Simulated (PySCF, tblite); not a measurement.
# C2H5OP: diradical character, part 2 of 4

tblite 0.8.0 and PySCF 2.14.0. Atoms count from 0. The steps go on from the part before.

## Step 8: Diradical character: PBE/def2-SVP, geometry of multiplicity 3

Job settings and geometry (Å):

```
{"job": {"kind": "bs", "xc": "PBE", "basis": "def2-SVP", "rks": true, "grid": 1}, "charge": 0, "high_spin_multiplicity": 3}
C      0.308871     0.312990    -0.823648
O     -0.763768    -0.425961    -0.637711
C     -1.482411    -0.266053     0.577312
P      1.916574     0.088759    -0.043893
H     -2.334188    -0.956678     0.541407
H     -1.845389     0.768715     0.680763
H     -0.838606    -0.514787     1.437929
H      2.383595     1.425528    -0.208594
H      2.682447    -0.420625    -1.146623
```

Level: PBE/def2-SVP high-spin, broken-symmetry and restricted single points, gas phase.

Standard output:

```text
high-spin state, multiplicity 3
final grid: 34312 points
cycle   1  E = -495.0658258407  dE = -2.888e-02  |g| = 1.616e-01  |ddm| = 5.843e-01
cycle   2  E = -495.0323411761  dE =  3.348e-02  |g| = 3.324e-01  |ddm| = 4.169e-01
cycle   3  E = -495.0771838463  dE = -4.484e-02  |g| = 3.143e-02  |ddm| = 2.569e-01
cycle   4  E = -495.0776352366  dE = -4.514e-04  |g| = 7.704e-03  |ddm| = 4.466e-02
cycle   5  E = -495.0776666695  dE = -3.143e-05  |g| = 3.787e-03  |ddm| = 1.681e-02
cycle   6  E = -495.0776750583  dE = -8.389e-06  |g| = 1.230e-03  |ddm| = 7.056e-03
cycle   7  E = -495.0776757049  dE = -6.466e-07  |g| = 6.451e-04  |ddm| = 2.511e-03
cycle   8  E = -495.0776759443  dE = -2.393e-07  |g| = 1.936e-04  |ddm| = 1.132e-03
cycle   9  E = -495.0776759701  dE = -2.580e-08  |g| = 4.082e-05  |ddm| = 3.730e-04
cycle  10  E = -495.0776759712  dE = -1.179e-09  |g| = 6.106e-06  |ddm| = 6.718e-05
converged SCF energy = -495.0776759712

broken-symmetry state, M_S = 0, start: spins of the second site flipped
final grid: 34312 points
cycle   1  E = -495.0644864338  dE = -2.282e-03  |g| = 3.241e-02  |ddm| = 2.957e-01
cycle   2  E = -495.0628203995  dE =  1.666e-03  |g| = 5.717e-02  |ddm| = 2.755e-01
cycle   3  E = -495.0654940005  dE = -2.674e-03  |g| = 1.085e-02  |ddm| = 1.579e-01
cycle   4  E = -495.0655812892  dE = -8.729e-05  |g| = 2.275e-03  |ddm| = 2.430e-02
cycle   5  E = -495.0655915341  dE = -1.024e-05  |g| = 1.432e-03  |ddm| = 1.131e-02
cycle   6  E = -495.0656000001  dE = -8.466e-06  |g| = 1.030e-03  |ddm| = 1.085e-02
cycle   7  E = -495.0656075208  dE = -7.521e-06  |g| = 9.479e-04  |ddm| = 1.061e-02
cycle   8  E = -495.0656217627  dE = -1.424e-05  |g| = 9.170e-04  |ddm| = 2.197e-02
cycle   9  E = -495.0656481959  dE = -2.643e-05  |g| = 9.055e-04  |ddm| = 5.024e-02
cycle  10  E = -495.0656681292  dE = -1.993e-05  |g| = 7.114e-04  |ddm| = 6.045e-02
cycle  11  E = -495.0656685254  dE = -3.962e-07  |g| = 6.155e-04  |ddm| = 3.327e-03
cycle  12  E = -495.0656743516  dE = -5.826e-06  |g| = 4.299e-04  |ddm| = 4.085e-02
cycle  13  E = -495.0656744221  dE = -7.054e-08  |g| = 3.239e-04  |ddm| = 1.623e-03
cycle  14  E = -495.0656749799  dE = -5.577e-07  |g| = 2.060e-04  |ddm| = 1.051e-02
cycle  15  E = -495.0656751386  dE = -1.588e-07  |g| = 4.464e-05  |ddm| = 6.955e-03
cycle  16  E = -495.0656751424  dE = -3.716e-09  |g| = 2.979e-05  |ddm| = 1.167e-03
converged SCF energy = -495.0656751424

<S^2> high spin = 2.0051, broken symmetry = 0.9780
E(HS) - E(BS) = -2633.88 cm-1
J_noodleman = 2633.88 cm-1
J_unprojected = 1316.94 cm-1
J_yamaguchi = 2564.52 cm-1

restricted closed-shell singlet
final grid: 34312 points
cycle   1  E = -494.9570586765  dE =  6.815e-02  |g| = 4.558e-01  |ddm| = 2.721e+00
cycle   2  E = -494.8180246624  dE =  1.390e-01  |g| = 8.290e-01  |ddm| = 3.136e+00
cycle   3  E = -495.0229325688  dE = -2.049e-01  |g| = 2.134e-01  |ddm| = 1.174e+00
cycle   4  E = -495.0095622486  dE =  1.337e-02  |g| = 2.315e-01  |ddm| = 2.256e+00
cycle   5  E = -495.0046204558  dE =  4.942e-03  |g| = 2.533e-01  |ddm| = 2.843e+00
cycle   6  E = -495.0284451579  dE = -2.382e-02  |g| = 1.300e-01  |ddm| = 1.424e+00
cycle   7  E = -494.9977728704  dE =  3.067e-02  |g| = 2.428e-01  |ddm| = 2.803e+00
cycle   8  E = -494.9982694697  dE = -4.966e-04  |g| = 2.396e-01  |ddm| = 2.448e-02
cycle   9  E = -494.9963604159  dE =  1.909e-03  |g| = 2.523e-01  |ddm| = 2.482e-02
cycle  10  E = -495.0013218814  dE = -4.961e-03  |g| = 2.162e-01  |ddm| = 9.581e-02
cycle  11  E = -495.0089153195  dE = -7.593e-03  |g| = 2.814e-01  |ddm| = 2.796e+00
cycle  12  E = -495.0236702855  dE = -1.475e-02  |g| = 1.739e-01  |ddm| = 1.755e-01
cycle  13  E = -495.0099526210  dE =  1.372e-02  |g| = 1.883e-01  |ddm| = 2.604e+00
cycle  14  E = -495.0310711170  dE = -2.112e-02  |g| = 1.220e-01  |ddm| = 2.424e+00
cycle  15  E = -495.0021604703  dE =  2.891e-02  |g| = 2.113e-01  |ddm| = 2.759e+00
cycle  16  E = -494.9998743431  dE =  2.286e-03  |g| = 2.263e-01  |ddm| = 4.840e-02
cycle  17  E = -494.9986633839  dE =  1.211e-03  |g| = 2.335e-01  |ddm| = 6.528e-02
cycle  18  E = -494.9938272092  dE =  4.836e-03  |g| = 2.646e-01  |ddm| = 5.258e-02
cycle  19  E = -494.9917381844  dE =  2.089e-03  |g| = 2.767e-01  |ddm| = 2.354e-02
cycle  20  E = -495.0129804581  dE = -2.124e-02  |g| = 2.603e-01  |ddm| = 2.796e+00
cycle  21  E = -495.0163958686  dE = -3.415e-03  |g| = 2.377e-01  |ddm| = 3.731e-02
cycle  22  E = -495.0287377494  dE = -1.234e-02  |g| = 1.352e-01  |ddm| = 2.109e-01
cycle  23  E = -495.0036871383  dE =  2.505e-02  |g| = 2.126e-01  |ddm| = 2.682e+00
cycle  24  E = -495.0047231256  dE = -1.036e-03  |g| = 2.093e-01  |ddm| = 9.401e-02
cycle  25  E = -495.0054693388  dE = -7.462e-04  |g| = 2.068e-01  |ddm| = 6.523e-02
cycle  26  E = -494.9874004219  dE =  1.807e-02  |g| = 3.017e-01  |ddm| = 7.406e-01
cycle  27  E = -494.9872185375  dE =  1.819e-04  |g| = 3.029e-01  |ddm| = 1.295e-02
cycle  28  E = -494.9862131867  dE =  1.005e-03  |g| = 3.080e-01  |ddm| = 9.765e-03
cycle  29  E = -495.0239605428  dE = -3.775e-02  |g| = 1.636e-01  |ddm| = 2.804e+00
cycle  30  E = -495.0131336152  dE =  1.083e-02  |g| = 2.504e-01  |ddm| = 1.629e-01
cycle  31  E = -495.0115194326  dE =  1.614e-03  |g| = 2.654e-01  |ddm| = 8.518e-02
cycle  32  E = -495.0309909146  dE = -1.947e-02  |g| = 1.364e-01  |ddm| = 6.269e-01
cycle  33  E = -495.0042509197  dE =  2.674e-02  |g| = 2.099e-01  |ddm| = 2.752e+00
cycle  34  E = -494.9980901395  dE =  6.161e-03  |g| = 2.387e-01  |ddm| = 9.586e-01
cycle  35  E = -494.9936616976  dE =  4.428e-03  |g| = 2.671e-01  |ddm| = 2.265e-01
SCF not converged, last energy = -494.9936616976
restart with level shift 0.3
final grid: 34312 points
cycle   1  E = -495.0334938639  dE = -8.287e-03  |g| = 9.380e-02  |ddm| = 2.650e-01
cycle   2  E = -495.0339937908  dE = -4.999e-04  |g| = 9.506e-02  |ddm| = 1.580e-01
cycle   3  E = -495.0358761712  dE = -1.882e-03  |g| = 2.144e-02  |ddm| = 6.819e-02
cycle   4  E = -495.0361652732  dE = -2.891e-04  |g| = 7.874e-03  |ddm| = 3.831e-02
cycle   5  E = -495.0362835822  dE = -1.183e-04  |g| = 5.949e-03  |ddm| = 2.875e-02
cycle   6  E = -495.0363775622  dE = -9.398e-05  |g| = 5.304e-03  |ddm| = 2.612e-02
cycle   7  E = -495.0364548104  dE = -7.725e-05  |g| = 4.921e-03  |ddm| = 2.362e-02
cycle   8  E = -495.0365211608  dE = -6.635e-05  |g| = 4.731e-03  |ddm| = 2.169e-02
cycle   9  E = -495.0365866462  dE = -6.549e-05  |g| = 4.426e-03  |ddm| = 2.160e-02
cycle  10  E = -495.0365924977  dE = -5.851e-06  |g| = 1.030e-02  |ddm| = 1.761e-02
...
cycle  60  E = -495.0371690286  dE = -7.096e-06  |g| = 1.659e-03  |ddm| = 6.479e-03
cycle  61  E = -495.0371756549  dE = -6.626e-06  |g| = 1.477e-03  |ddm| = 6.446e-03
cycle  62  E = -495.0371805686  dE = -4.914e-06  |g| = 1.639e-03  |ddm| = 5.664e-03
cycle  63  E = -495.0371685327  dE =  1.204e-05  |g| = 6.604e-03  |ddm| = 6.874e-03
cycle  64  E = -495.0371775458  dE = -9.013e-06  |g| = 4.153e-03  |ddm| = 3.701e-03
cycle  65  E = -495.0371715363  dE =  6.010e-06  |g| = 6.214e-03  |ddm| = 2.966e-03
cycle  66  E = -495.0371659872  dE =  5.549e-06  |g| = 7.287e-03  |ddm| = 2.210e-03
cycle  67  E = -495.0371657812  dE =  2.059e-07  |g| = 7.108e-03  |ddm| = 8.628e-04
cycle  68  E = -495.0371796398  dE = -1.386e-05  |g| = 3.814e-03  |ddm| = 5.083e-03
cycle  69  E = -495.0371893739  dE = -9.734e-06  |g| = 1.505e-03  |ddm| = 6.705e-03
cycle  70  E = -495.0371937290  dE = -4.355e-06  |g| = 1.502e-03  |ddm| = 4.843e-03
SCF not converged, last energy = -495.0371937290
```

Run time: 26 s. Hardware: 1 thread of Arm Neoverse V2, shared host; peak memory 0.34 GiB.

The closed-shell SCF did not converge, so its energy is left aside; the high-spin and broken-symmetry states did.

Key values:

| quantity | value |
| --- | --- |
| J (Yamaguchi) | 2565 cm⁻¹ |
| low less high spin, projected | 14.7 kcal/mol |

## Step 9: Diradical character: TPSS/def2-SVP, geometry of multiplicity 3

Settings changed since step 8:

```diff
@@ -1,2 +1,2 @@
-{"job": {"kind": "bs", "xc": "PBE", "basis": "def2-SVP", "rks": true, "grid": 1}, "charge": 0, "high_spin_multiplicity": 3}
+{"job": {"kind": "bs", "xc": "TPSS", "basis": "def2-SVP", "rks": true, "grid": 2}, "charge": 0, "high_spin_multiplicity": 3}
 C      0.308871     0.312990    -0.823648
```

Method: TPSS/def2-SVP high-spin, broken-symmetry and restricted single points, gas phase.

Standard output:

```text
high-spin state, multiplicity 3
final grid: 72416 points
cycle   1  E = -495.4748227297  dE = -2.417e-02  |g| = 1.138e-01  |ddm| = 4.933e-01
cycle   2  E = -495.4604812670  dE =  1.434e-02  |g| = 2.212e-01  |ddm| = 2.885e-01
cycle   3  E = -495.4806756459  dE = -2.019e-02  |g| = 2.168e-02  |ddm| = 1.737e-01
cycle   4  E = -495.4808800316  dE = -2.044e-04  |g| = 5.550e-03  |ddm| = 3.020e-02
cycle   5  E = -495.4808976634  dE = -1.763e-05  |g| = 3.306e-03  |ddm| = 1.508e-02
cycle   6  E = -495.4809043664  dE = -6.703e-06  |g| = 1.323e-03  |ddm| = 6.799e-03
cycle   7  E = -495.4809053534  dE = -9.870e-07  |g| = 4.909e-04  |ddm| = 2.516e-03
cycle   8  E = -495.4809054936  dE = -1.402e-07  |g| = 1.176e-04  |ddm| = 7.539e-04
cycle   9  E = -495.4809055020  dE = -8.403e-09  |g| = 4.347e-05  |ddm| = 2.343e-04
converged SCF energy = -495.4809055020

broken-symmetry state, M_S = 0, start: spins of the second site flipped
final grid: 72416 points
cycle   1  E = -495.4671847088  dE = -3.841e-03  |g| = 3.021e-02  |ddm| = 2.759e-01
cycle   2  E = -495.4666726215  dE =  5.121e-04  |g| = 4.502e-02  |ddm| = 1.663e-01
cycle   3  E = -495.4678881847  dE = -1.216e-03  |g| = 1.141e-02  |ddm| = 8.768e-02
cycle   4  E = -495.4679599761  dE = -7.179e-05  |g| = 3.045e-03  |ddm| = 2.004e-02
cycle   5  E = -495.4679732462  dE = -1.327e-05  |g| = 2.184e-03  |ddm| = 1.120e-02
cycle   6  E = -495.4679860319  dE = -1.279e-05  |g| = 1.513e-03  |ddm| = 1.138e-02
cycle   7  E = -495.4679956301  dE = -9.598e-06  |g| = 1.282e-03  |ddm| = 9.272e-03
cycle   8  E = -495.4680139115  dE = -1.828e-05  |g| = 1.208e-03  |ddm| = 1.926e-02
cycle   9  E = -495.4680684244  dE = -5.451e-05  |g| = 9.796e-04  |ddm| = 7.082e-02
cycle  10  E = -495.4681037422  dE = -3.532e-05  |g| = 8.090e-04  |ddm| = 7.654e-02
cycle  11  E = -495.4681071500  dE = -3.408e-06  |g| = 5.614e-04  |ddm| = 1.135e-02
cycle  12  E = -495.4681123704  dE = -5.220e-06  |g| = 5.280e-04  |ddm| = 2.925e-02
cycle  13  E = -495.4681128366  dE = -4.662e-07  |g| = 3.676e-04  |ddm| = 3.277e-03
cycle  14  E = -495.4681141330  dE = -1.296e-06  |g| = 9.519e-05  |ddm| = 2.008e-02
cycle  15  E = -495.4681141537  dE = -2.076e-08  |g| = 1.276e-04  |ddm| = 3.495e-03
cycle  16  E = -495.4681141674  dE = -1.369e-08  |g| = 3.260e-05  |ddm| = 5.923e-04
cycle  17  E = -495.4681141681  dE = -6.582e-10  |g| = 1.427e-05  |ddm| = 4.361e-05
converged SCF energy = -495.4681141681

<S^2> high spin = 2.0075, broken symmetry = 0.9761
E(HS) - E(BS) = -2807.37 cm-1
J_noodleman = 2807.37 cm-1
J_unprojected = 1403.69 cm-1
J_yamaguchi = 2721.84 cm-1

restricted closed-shell singlet
final grid: 72416 points
cycle   1  E = -495.3605520609  dE =  6.596e-02  |g| = 4.362e-01  |ddm| = 2.689e+00
cycle   2  E = -495.2379708659  dE =  1.226e-01  |g| = 7.822e-01  |ddm| = 3.134e+00
cycle   3  E = -495.4254639334  dE = -1.875e-01  |g| = 2.028e-01  |ddm| = 1.184e+00
cycle   4  E = -495.4250026667  dE =  4.613e-04  |g| = 1.987e-01  |ddm| = 1.511e+00
cycle   5  E = -495.4070157219  dE =  1.799e-02  |g| = 2.488e-01  |ddm| = 2.583e+00
cycle   6  E = -495.4355074527  dE = -2.849e-02  |g| = 8.593e-02  |ddm| = 1.807e+00
cycle   7  E = -495.3918102054  dE =  4.370e-02  |g| = 2.729e-01  |ddm| = 2.761e+00
cycle   8  E = -495.3925971563  dE = -7.870e-04  |g| = 2.682e-01  |ddm| = 3.380e-02
cycle   9  E = -495.3949885066  dE = -2.391e-03  |g| = 2.531e-01  |ddm| = 1.840e-01
cycle  10  E = -495.3944159938  dE =  5.725e-04  |g| = 2.560e-01  |ddm| = 4.592e-02
cycle  11  E = -495.4198893633  dE = -2.547e-02  |g| = 2.389e-01  |ddm| = 2.785e+00
cycle  12  E = -495.4230566934  dE = -3.167e-03  |g| = 2.135e-01  |ddm| = 3.986e-02
cycle  13  E = -495.4316810190  dE = -8.624e-03  |g| = 1.251e-01  |ddm| = 1.307e-01
cycle  14  E = -495.4333855921  dE = -1.705e-03  |g| = 1.083e-01  |ddm| = 8.743e-02
cycle  15  E = -495.4327571316  dE =  6.285e-04  |g| = 1.229e-01  |ddm| = 8.039e-02
cycle  16  E = -495.3871605963  dE =  4.560e-02  |g| = 3.005e-01  |ddm| = 2.764e+00
cycle  17  E = -495.3861932985  dE =  9.673e-04  |g| = 3.059e-01  |ddm| = 1.773e-02
cycle  18  E = -495.3861102864  dE =  8.301e-05  |g| = 3.068e-01  |ddm| = 4.794e-03
cycle  19  E = -495.3864940214  dE = -3.837e-04  |g| = 3.041e-01  |ddm| = 1.763e-02
cycle  20  E = -495.3863123318  dE =  1.817e-04  |g| = 3.050e-01  |ddm| = 1.354e-02
cycle  21  E = -495.4060200575  dE = -1.971e-02  |g| = 2.034e-01  |ddm| = 8.999e-01
cycle  22  E = -495.4282336099  dE = -2.221e-02  |g| = 1.539e-01  |ddm| = 2.639e+00
cycle  23  E = -495.4261460592  dE =  2.088e-03  |g| = 1.667e-01  |ddm| = 1.282e-01
cycle  24  E = -495.4259461162  dE =  1.999e-04  |g| = 1.792e-01  |ddm| = 1.322e-01
cycle  25  E = -495.4305460807  dE = -4.600e-03  |g| = 1.149e-01  |ddm| = 1.701e-01
cycle  26  E = -495.3945447790  dE =  3.600e-02  |g| = 2.550e-01  |ddm| = 2.777e+00
cycle  27  E = -495.3980150678  dE = -3.470e-03  |g| = 2.397e-01  |ddm| = 2.725e-01
cycle  28  E = -495.3959743489  dE =  2.041e-03  |g| = 2.539e-01  |ddm| = 7.664e-02
cycle  29  E = -495.3956660609  dE =  3.083e-04  |g| = 2.545e-01  |ddm| = 9.981e-02
cycle  30  E = -495.3934319134  dE =  2.234e-03  |g| = 2.696e-01  |ddm| = 1.960e-01
cycle  31  E = -495.4323701934  dE = -3.894e-02  |g| = 1.176e-01  |ddm| = 2.058e+00
cycle  32  E = -495.3987638452  dE =  3.361e-02  |g| = 2.293e-01  |ddm| = 2.280e+00
cycle  33  E = -495.4279136245  dE = -2.915e-02  |g| = 1.314e-01  |ddm| = 2.789e+00
cycle  34  E = -495.4291149382  dE = -1.201e-03  |g| = 1.221e-01  |ddm| = 9.672e-02
cycle  35  E = -495.4303990059  dE = -1.284e-03  |g| = 1.176e-01  |ddm| = 1.246e-01
SCF not converged, last energy = -495.4303990059
restart with level shift 0.3
final grid: 72416 points
cycle   1  E = -495.4349275951  dE = -8.414e-03  |g| = 8.687e-02  |ddm| = 2.547e-01
cycle   2  E = -495.4356193417  dE = -6.917e-04  |g| = 8.174e-02  |ddm| = 1.441e-01
cycle   3  E = -495.4370864270  dE = -1.467e-03  |g| = 1.740e-02  |ddm| = 6.005e-02
cycle   4  E = -495.4373158896  dE = -2.295e-04  |g| = 7.655e-03  |ddm| = 3.445e-02
cycle   5  E = -495.4374249804  dE = -1.091e-04  |g| = 5.724e-03  |ddm| = 2.653e-02
cycle   6  E = -495.4375122296  dE = -8.725e-05  |g| = 5.134e-03  |ddm| = 2.428e-02
cycle   7  E = -495.4375835884  dE = -7.136e-05  |g| = 4.796e-03  |ddm| = 2.199e-02
cycle   8  E = -495.4376484376  dE = -6.485e-05  |g| = 4.525e-03  |ddm| = 2.087e-02
cycle   9  E = -495.4376766292  dE = -2.819e-05  |g| = 8.606e-03  |ddm| = 1.760e-02
cycle  10  E = -495.4377109115  dE = -3.428e-05  |g| = 9.252e-03  |ddm| = 1.467e-02
...
cycle  60  E = -495.4382523084  dE = -2.953e-06  |g| = 3.224e-03  |ddm| = 2.991e-03
cycle  61  E = -495.4382543482  dE = -2.040e-06  |g| = 3.171e-03  |ddm| = 2.749e-03
cycle  62  E = -495.4382572556  dE = -2.907e-06  |g| = 2.725e-03  |ddm| = 3.261e-03
cycle  63  E = -495.4382624338  dE = -5.178e-06  |g| = 1.068e-03  |ddm| = 5.427e-03
cycle  64  E = -495.4382650682  dE = -2.634e-06  |g| = 9.463e-04  |ddm| = 4.014e-03
cycle  65  E = -495.4382666026  dE = -1.534e-06  |g| = 1.389e-03  |ddm| = 3.369e-03
cycle  66  E = -495.4382678868  dE = -1.284e-06  |g| = 1.652e-03  |ddm| = 3.038e-03
cycle  67  E = -495.4382695530  dE = -1.666e-06  |g| = 1.519e-03  |ddm| = 2.921e-03
cycle  68  E = -495.4382660649  dE =  3.488e-06  |g| = 4.011e-03  |ddm| = 3.235e-03
cycle  69  E = -495.4382670686  dE = -1.004e-06  |g| = 3.625e-03  |ddm| = 1.427e-03
cycle  70  E = -495.4382628866  dE =  4.182e-06  |g| = 5.231e-03  |ddm| = 2.250e-03
SCF not converged, last energy = -495.4382628866
```

Wall time 63 s (1 thread of Arm Neoverse V2, shared host); peak memory 0.39 GiB.

The closed-shell SCF did not converge, so its energy is left aside; the high-spin and broken-symmetry states did.

Key values:

| quantity | value |
| --- | --- |
| J (Yamaguchi) | 2722 cm⁻¹ |
| low less high spin, projected | 15.6 kcal/mol |

[end of part 2 of 4]
